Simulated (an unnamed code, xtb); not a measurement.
**Two structures of CHF2S−**

Structure a: `FC(F)[S-]`, a singlet. Structure b: a singlet given by its coordinates. Both are gas-phase species (loosely bound parts included), relaxed with PBE0-D3(BJ)/def2-SVPD.

a (Å):

```yaml
atoms:
  - { symbol: C, position_ang: [0.5294, -0.3061, 2.6928] }
  - { symbol: F, position_ang: [0.9671, 0.1842, 3.9315] }
  - { symbol: F, position_ang: [0.3554, 0.8672, 1.9446] }
  - { symbol: S, position_ang: [-0.8831, -1.3246, 2.7775] }
  - { symbol: H, position_ang: [1.4197, -0.7880, 2.2529] }
```

b (Å):

```xyz
5

C    -1.1192    1.3090   -0.1562
F    -2.2253    0.9336    0.6042
F     1.6212    0.9828    1.3290
S     0.1322    2.1019    0.4359
H    -1.1707    0.7652   -1.1076
```

Close contacts (Å): C1–F2 1.39, C1–S4 1.60, F3–S4 2.07, C1–H5 1.10.

Runs give these differences E(b) − E(a): GFN2-xTB +24.8 kcal/mol; HF/STO-3G +91.7 kcal/mol (at GFN2-xTB geometries); r2SCAN-D4/def2-SVPD +28.9 kcal/mol (at GFN2-xTB geometries).

Problem. Estimate E(b) − E(a) at the level CCSD(T)/def2-SVPD + ΔMP2/def2-TZVPPD.

Solution. Calculated at CCSD(T)/def2-SVPD + ΔMP2/def2-TZVPPD: E(b) − E(a) = +29.3 kcal/mol, so structure a lies lower.

The same difference at several levels:

| level | geometry | E(b) − E(a) (kcal/mol) | departure from the last row (kcal/mol) | job, with rough time for the two |
| --- | --- | --- | --- | --- |
| GFN2-xTB | GFN2-xTB | +24.8 | −4.5 | optimisation |
| HF/STO-3G | GFN2-xTB | +91.7 | +62.4 | single point, 0.2 s |
| r2SCAN-D4/def2-SVPD | GFN2-xTB | +28.9 | −0.4 | single point, 2.3 s |
| PBE0-D3(BJ)/def2-SVPD | PBE0-D3(BJ)/def2-SVPD | +31.8 | +2.5 | optimisation, 19 s |
| HF/def2-SVPD | PBE0-D3(BJ)/def2-SVPD | +48.1 | +18.8 | part of the CCSD(T) run |
| MP2/def2-SVPD | PBE0-D3(BJ)/def2-SVPD | +29.2 | −0.1 | part of the CCSD(T) run |
| CCSD(T)/def2-SVPD | PBE0-D3(BJ)/def2-SVPD | +30.2 | +0.9 | single point |
| CCSD(T)/def2-SVPD + ΔMP2/def2-TZVPPD | PBE0-D3(BJ)/def2-SVPD | +29.3 |  | single point, 22 s |

The levels shown agree on the order. The largest departure from CCSD(T)/def2-SVPD + ΔMP2/def2-TZVPPD is that of HF/STO-3G, 62.4 kcal/mol. The last row adds to CCSD(T) the change of the MP2 difference between the two basis sets, here −0.9 kcal/mol.

With harmonic frequencies from PBE0-D3(BJ)/def2-SVPD (ideal gas, rigid rotor, one conformer each, 298.15 K, 1 atm): on the last row, ΔE + ΔZPE = +27.5, ΔH = +28.1, ΔG = +26.8 kcal/mol.

The T1 diagnostic of structure b is large, so the coupled-cluster value is less sure. The correlated steps freeze 8 core orbitals. Mirror images aren't counted in ΔG. Codes used: unnamed code, xtb 6.7.1; the last row on 1 thread of Intel(R) Xeon(R) 6975P-C (Granite Rapids) on a shared host.

Wall time of the runs with 5 atoms in the input: unnamed code (12 runs), 0.1 to 29 s each. They ran on one thread of Intel Xeon 6975P-C (Granite Rapids). The times give a sense of scale. The machines were shared with other jobs. The unnamed code was a development build.
